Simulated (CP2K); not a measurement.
# CH4BF (SMILES CBF): a chain of runs, part 2 of 2

CP2K 2026.2.

## 5. Energy and forces at IPEA1-xTB (run 4)

File molecule.inp:

```
&FORCE_EVAL
  METHOD Quickstep
  &DFT
    # Quickstep
    &QS
      METHOD XTB
      EPS_DEFAULT 1.0E-10
      &XTB
        GFN_TYPE TBLITE
        &TBLITE
          METHOD IPEA1
        &END TBLITE
        CHECK_ATOMIC_CHARGES F
      &END XTB
    &END QS
    # cluster boundary conditions
    &POISSON
      PERIODIC NONE
      POISSON_SOLVER ANALYTIC
    &END POISSON
    # SCF settings
    &SCF
      SCF_GUESS ATOMIC
      EPS_SCF 1.0E-06
      MAX_SCF 150
      ADDED_MOS 4
      &DIAGONALIZATION
        ALGORITHM STANDARD
      &END DIAGONALIZATION
      &MIXING
        METHOD DIRECT_P_MIXING
        ALPHA 0.4
      &END MIXING
      &SMEAR ON
        METHOD FERMI_DIRAC
        ELECTRONIC_TEMPERATURE [K] 300
      &END SMEAR
    &END SCF
    # extra output
    &PRINT
      &MOMENTS
        PERIODIC F
        REFERENCE COM
        MAX_MOMENT 1
      &END MOMENTS
      &MO ON
        ENERGIES T
        OCCUPATION_NUMBERS T
        NDIGITS 6
        &EACH
          QS_SCF 0
        &END EACH
        ADD_LAST NUMERIC
      &END MO
      &HIRSHFELD OFF
      &END HIRSHFELD
    &END PRINT
  &END DFT
  # atoms, cell and kinds
  &SUBSYS
    &CELL
      ABC 12.7 12.2 12.3
      PERIODIC NONE
    &END CELL
    &COORD
      UNIT bohr
      C     -1.0090344     0.7526590    -0.2198111
      B      1.4372917    -0.7530370     0.5341330
      F      2.5828814    -2.1086131    -1.2139960
      H     -2.5068540    -0.5895379    -1.0121562
      H     -0.5915939     2.0756752    -1.7415697
      H     -1.8483940     1.8043672     1.3274211
      H      2.3637488    -0.7979558     2.5524172
    &END COORD
    &TOPOLOGY
      &CENTER_COORDINATES
      &END CENTER_COORDINATES
    &END TOPOLOGY
  &END SUBSYS
  &PRINT
    &FORCES ON
    &END FORCES
  &END PRINT
&END FORCE_EVAL
&GLOBAL
  PROJECT molecule
  RUN_TYPE ENERGY_FORCE
  PRINT_LEVEL MEDIUM
&END GLOBAL
```

Started as:

```console
$ OMP_NUM_THREADS=1 cp2k.psmp molecule.inp > molecule.out
```

What it wrote:

```text
CP2K| version string:                                       CP2K version 2026.2
[...]
 GLOBAL| Method name                                                        CP2K
[...]
 GLOBAL| Run type                                                   ENERGY_FORCE
[...]
                             - Atoms:                                          7
[...]
                             - Spherical basis functions:                     23
[...]
 Number of electrons:                                                         18
[...]
  *** SCF run converged in    13 steps ***
[...]
  Fermi energy:                                                -0.27447471813593
[...]
 TB_DIPOLE| Moment [Debye]         -0.96233325       0.73980342       0.16398919
 TB_DIPOLE| Derivative [a.u.]       0.00000000       0.00000000       0.00000000
[...]
 ENERGY| Total FORCE_EVAL ( QS ) energy [hartree]            -11.700008210931758
 FORCES| Atomic forces [hartree/bohr]
 FORCES|   Atom     x               y               z               |f|
 FORCES|      1 -1.84095503E-02 -2.48518887E-02 -1.08962376E-02   3.27910949E-02
 FORCES|      2 -2.17976294E-03 -1.88203063E-03 -3.32782508E-03   4.40088917E-03
 FORCES|      3  9.40618500E-04 -1.53720901E-03 -3.95627852E-03   4.34740318E-03
 FORCES|      4  2.14792383E-02  2.06185276E-02  1.13396515E-02   3.18601483E-02
 FORCES|      5 -9.73623454E-04  4.22846235E-03 -6.13814884E-03   7.51696133E-03
 FORCES|      6 -6.12552768E-03  3.90400527E-03  3.52882801E-03   8.07564075E-03
 FORCES|      7  5.26860756E-03 -4.79866833E-04  9.45001048E-03   1.08301060E-02
 FORCES| Sum     9.62771529E-17  2.86446214E-16 -8.32667268E-17
 FORCES| Total atomic force                                       3.13455055E-16
[...]
```

Wall time 0.47 s (1 thread of Arm Neoverse N1, shared host); peak memory 0.14 GiB.

## 6. Energy and gradient at IPEA1-xTB (run 5)

File mol.inp:

```
&FORCE_EVAL
  METHOD Quickstep
  &DFT
    CHARGE 0
    MULTIPLICITY 1
    &QS
      METHOD XTB
      EPS_DEFAULT 1.0E-10
      &XTB
        GFN_TYPE TBLITE
        &TBLITE
          METHOD IPEA1
        &END TBLITE
        CHECK_ATOMIC_CHARGES F
      &END XTB
    &END QS
    &POISSON
      PERIODIC NONE
      POISSON_SOLVER ANALYTIC
    &END POISSON
    &SCF
      SCF_GUESS ATOMIC
      EPS_SCF 1.0E-06
      MAX_SCF 150
      ADDED_MOS 4
      &DIAGONALIZATION
        ALGORITHM STANDARD
      &END DIAGONALIZATION
      &MIXING
        METHOD DIRECT_P_MIXING
        ALPHA 0.4
      &END MIXING
      &SMEAR ON
        METHOD FERMI_DIRAC
        ELECTRONIC_TEMPERATURE [K] 300
      &END SMEAR
    &END SCF
    &PRINT
      &MOMENTS
        PERIODIC F
        REFERENCE COM
        MAX_MOMENT 1
      &END MOMENTS
      &MO ON
        ENERGIES T
        OCCUPATION_NUMBERS T
        NDIGITS 6
        &EACH
          QS_SCF 0
        &END EACH
        ADD_LAST NUMERIC
      &END MO
      &HIRSHFELD OFF
      &END HIRSHFELD
    &END PRINT
  &END DFT
  &SUBSYS
    &CELL
      ABC [angstrom] 12.7 12.2 12.3
      PERIODIC NONE
    &END CELL
    &COORD
      UNIT bohr
      C     -0.9376727     0.8166055    -0.1820619
      B      1.5086534    -0.6890905     0.5718821
      F      2.6542432    -2.0446667    -1.1762468
      H     -2.5068540    -0.5895379    -1.0121562
      H     -0.5202322     2.1396216    -1.7038205
      H     -1.7770323     1.8683136     1.3651703
      H      2.4351105    -0.7340093     2.5901663
    &END COORD
    &TOPOLOGY
      &CENTER_COORDINATES
      &END CENTER_COORDINATES
    &END TOPOLOGY
  &END SUBSYS
  &PRINT
    &FORCES ON
    &END FORCES
  &END PRINT
&END FORCE_EVAL

&GLOBAL
  PROJECT_NAME mol
  RUN_TYPE ENERGY_FORCE
  PRINT_LEVEL MEDIUM
&END GLOBAL
```

Started as:

```console
$ OMP_NUM_THREADS=1 cp2k.psmp mol.inp > mol.out
```

What it wrote:

```text
CP2K| version string:                                       CP2K version 2026.2
[...]
 GLOBAL| Method name                                                        CP2K
[...]
 GLOBAL| Run type                                                   ENERGY_FORCE
[...]
                             - Atoms:                                          7
[...]
                             - Spherical basis functions:                     23
[...]
 Number of electrons:                                                         18
[...]
  *** SCF run converged in    13 steps ***
[...]
  Fermi energy:                                                -0.27572581782160
[...]
 TB_DIPOLE| Moment [Debye]         -0.96331020       0.74203221       0.16841327
 TB_DIPOLE| Derivative [a.u.]       0.00000000       0.00000000       0.00000000
[...]
 ENERGY| Total FORCE_EVAL ( QS ) energy [hartree]            -11.695129425912667
 FORCES| Atomic forces [hartree/bohr]
 FORCES|   Atom     x               y               z               |f|
 FORCES|      1 -3.53732938E-02 -4.05013091E-02 -1.99435537E-02   5.73530408E-02
 FORCES|      2 -3.92398719E-03 -2.68124257E-03 -4.20376139E-03   6.34494658E-03
 FORCES|      3  1.10062874E-03 -1.46186988E-03 -3.92967679E-03   4.33483643E-03
 FORCES|      4  4.22037688E-02  3.88612914E-02  2.22615680E-02   6.15380816E-02
 FORCES|      5 -2.10301547E-03  3.15428196E-03 -6.38033403E-03   7.42164612E-03
 FORCES|      6 -7.06760708E-03  2.89642371E-03  2.76469613E-03   8.12304652E-03
 FORCES|      7  5.16350597E-03 -2.67575554E-04  9.43106179E-03   1.07553855E-02
 FORCES| Sum     6.59194921E-17 -8.36461976E-17 -3.64291930E-17
 FORCES| Total atomic force                                       1.12557327E-16
[...]
```

Run time: 0.46 s. Hardware: 1 thread of Arm Neoverse N1, shared host; peak memory 0.14 GiB.

## 7. Energy and gradient at IPEA1-xTB (run 6)

File gas.inp:

```
&GLOBAL
    PROJECT_NAME gas
    RUN_TYPE ENERGY_FORCE
    PRINT_LEVEL MEDIUM
&END GLOBAL

&FORCE_EVAL
    METHOD Quickstep
    &DFT
        CHARGE 0
        MULTIPLICITY 1
        &QS
            METHOD XTB
            EPS_DEFAULT 1.0E-10
            &XTB
                GFN_TYPE TBLITE
                &TBLITE
                    METHOD IPEA1
                &END TBLITE
                CHECK_ATOMIC_CHARGES F
            &END XTB
        &END QS
        &POISSON
            PERIODIC NONE
            POISSON_SOLVER ANALYTIC
        &END POISSON
        &SCF
            SCF_GUESS ATOMIC
            EPS_SCF 1.0E-06
            MAX_SCF 150
            ADDED_MOS 4
            &DIAGONALIZATION
                ALGORITHM STANDARD
            &END DIAGONALIZATION
            &MIXING
                METHOD DIRECT_P_MIXING
                ALPHA 0.4
            &END MIXING
            &SMEAR ON
                METHOD FERMI_DIRAC
                ELECTRONIC_TEMPERATURE [K] 300
            &END SMEAR
        &END SCF
        &PRINT
            &MOMENTS
                PERIODIC F
                REFERENCE COM
                MAX_MOMENT 1
            &END MOMENTS
            &MO ON
                ENERGIES T
                OCCUPATION_NUMBERS T
                NDIGITS 6
                &EACH
                    QS_SCF 0
                &END EACH
                ADD_LAST NUMERIC
            &END MO
            &HIRSHFELD OFF
            &END HIRSHFELD
        &END PRINT
    &END DFT
    &SUBSYS
        &CELL
            ABC [angstrom] 12.8 12.2 12.3
            PERIODIC NONE
        &END CELL
        &COORD
            UNIT bohr
            C     -0.7950796     0.9443831    -0.1066297
            B      1.6512465    -0.5613129     0.6473143
            F      2.7968362    -1.9168890    -1.1008146
            H     -2.5068540    -0.5895379    -1.0121562
            H     -0.3776391     2.2673992    -1.6283883
            H     -1.6344392     1.9960912     1.4406025
            H      2.5777036    -0.6062317     2.6655985
        &END COORD
        &TOPOLOGY
            &CENTER_COORDINATES
            &END CENTER_COORDINATES
        &END TOPOLOGY
    &END SUBSYS
    &PRINT
        &FORCES ON
        &END FORCES
    &END PRINT
&END FORCE_EVAL
```

Started as:

```console
$ OMP_NUM_THREADS=1 cp2k.psmp -i gas.inp -o gas.out
```

What it wrote:

```text
CP2K| version string:                                       CP2K version 2026.2
[...]
 GLOBAL| Method name                                                        CP2K
[...]
 GLOBAL| Run type                                                   ENERGY_FORCE
[...]
                             - Atoms:                                          7
[...]
                             - Spherical basis functions:                     23
[...]
 Number of electrons:                                                         18
[...]
  *** SCF run converged in    13 steps ***
[...]
  Fermi energy:                                                -0.27922755644417
[...]
 TB_DIPOLE| Moment [Debye]         -0.96961736       0.74752565       0.17605393
 TB_DIPOLE| Derivative [a.u.]       0.00000000       0.00000000       0.00000000
[...]
 ENERGY| Total FORCE_EVAL ( QS ) energy [hartree]            -11.677937254067073
 FORCES| Atomic forces [hartree/bohr]
 FORCES|   Atom     x               y               z               |f|
 FORCES|      1 -5.65782277E-02 -6.06886912E-02 -3.13489092E-02   8.86959255E-02
 FORCES|      2 -7.43954392E-03 -4.08371460E-03 -5.91522464E-03   1.03447292E-02
 FORCES|      3  1.45063702E-03 -1.33436447E-03 -3.92170715E-03   4.38915291E-03
 FORCES|      4  7.06475661E-02  6.36819532E-02  3.72307594E-02   1.02140096E-01
 FORCES|      5 -4.20230606E-03  1.20008793E-03 -6.88063954E-03   8.15124455E-03
 FORCES|      6 -8.81773343E-03  1.10374771E-03  1.41626683E-03   8.99869399E-03
 FORCES|      7  4.93960799E-03  1.20981493E-04  9.41945427E-03   1.06367515E-02
 FORCES| Sum    -4.59701721E-17  1.66696084E-17  1.26634814E-16
 FORCES| Total atomic force                                       1.35747960E-16
[...]
```

It took 0.47 s on 1 thread of Arm Neoverse N1, shared host; peak memory 0.14 GiB.

## 8. Summary of results

What follows sums up all 2 parts.

| quantity | value |
| --- | --- |
| run 1, IPEA1-xTB: total energy | -11.68778 Eh |
| run 1, IPEA1-xTB: dipole moment (from atomic charges alone) | 1.22 D |
| run 1, IPEA1-xTB: HOMO energy | -13.25 eV |
| run 1, IPEA1-xTB: LUMO energy | -6.55 eV |
| run 1, IPEA1-xTB: HOMO–LUMO gap | 6.71 eV |
| run 1, IPEA1-xTB: largest force on an atom | 7.088 eV/Å |
| run 2, IPEA1-xTB: total energy | -11.69786 Eh |
| run 2, IPEA1-xTB: HOMO energy | -13.26 eV |
| run 2, IPEA1-xTB: LUMO energy | -6.54 eV |
| run 2, IPEA1-xTB: HOMO–LUMO gap | 6.73 eV |
| run 2, IPEA1-xTB: largest force on an atom | 3.215 eV/Å |
| run 3, IPEA1-xTB: total energy | -11.70134 Eh |
| run 3, IPEA1-xTB: HOMO energy | -13.27 eV |
| run 3, IPEA1-xTB: largest force on an atom | 0.561 eV/Å |
| run 4, IPEA1-xTB: total energy | -11.70001 Eh |
| run 4, IPEA1-xTB: HOMO energy | -13.28 eV |
| run 4, IPEA1-xTB: LUMO energy | -6.57 eV |
| run 4, IPEA1-xTB: largest force on an atom | 1.686 eV/Å |
| run 5, IPEA1-xTB: total energy | -11.69513 Eh |
| run 5, IPEA1-xTB: dipole moment (from atomic charges alone) | 1.23 D |
| run 5, IPEA1-xTB: LUMO energy | -6.61 eV |
| run 5, IPEA1-xTB: HOMO–LUMO gap | 6.68 eV |
| run 5, IPEA1-xTB: largest force on an atom | 3.164 eV/Å |
| run 6, IPEA1-xTB: total energy | -11.67794 Eh |
| run 6, IPEA1-xTB: dipole moment (from atomic charges alone) | 1.24 D |
| run 6, IPEA1-xTB: HOMO energy | -13.29 eV |

**Reading.** The dipole (run 1, IPEA1-xTB) comes from point charges on the atoms alone, without atomic dipoles, so it is partial. The dipole (run 2, IPEA1-xTB) comes from point charges on the atoms alone, without atomic dipoles, so it is partial. The dipole (run 3, IPEA1-xTB) comes from point charges on the atoms alone, without atomic dipoles, so it is partial. The dipole (run 4, IPEA1-xTB) comes from point charges on the atoms alone, without atomic dipoles, so it is partial. The dipole (run 5, IPEA1-xTB) comes from point charges on the atoms alone, without atomic dipoles, so it is partial. The dipole (run 6, IPEA1-xTB) comes from point charges on the atoms alone, without atomic dipoles, so it is partial.
